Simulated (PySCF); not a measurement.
Computed with PySCF 2.14.0 with B3LYP-D3(BJ)/def2-TZVP. Isolated molecules, 0 K electronic values unless said otherwise. B3LYP has the VWN-RPA correlation part, as in Gaussian. Delta-SCF ions had no search for a lower state. 

Reference species (SMILES): `C#N` (neutral, multiplicity 1).

- dipole moment: 3.03 D
- vertical ionisation energy (Delta-SCF): 13.73 eV

Changed species: `S(C)C#N` (X = methylthio; the reference has X = H).

Task: What does the change do to the dipole moment and vertical ionisation energy (Delta-SCF)?

Result: the dipole moment goes up by 1.24 D, to 4.27 D; the vertical ionisation energy (Delta-SCF) falls by 3.79 eV, to 9.94 eV.
